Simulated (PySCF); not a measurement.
We consider zinc-blende MgTe (metastable phase), described by G0W0@Hartree–Fock in PySCF (GTH pseudopotentials, Gaussian basis, analytic continuation).

The same calculation (at the measured cell, 33.076 Å³/atom) with different numerical settings; throughout: k mesh 2×2×2:

```csv
run,basis,gap over the k-points evaluated (eV)
1,DZ,4.947
2,TZ,4.798
3,QZ,…
```

Question: Some entries are withheld; supply them.

Answer: 
- 3, gap over the k-points evaluated (eV): 4.878

In the column gap over the k-points evaluated (eV) the first row differs from the last by +0.069 and the next to last by -0.080.

The last row is no converged limit: other settings stay fixed.

Spin–orbit coupling is not included.
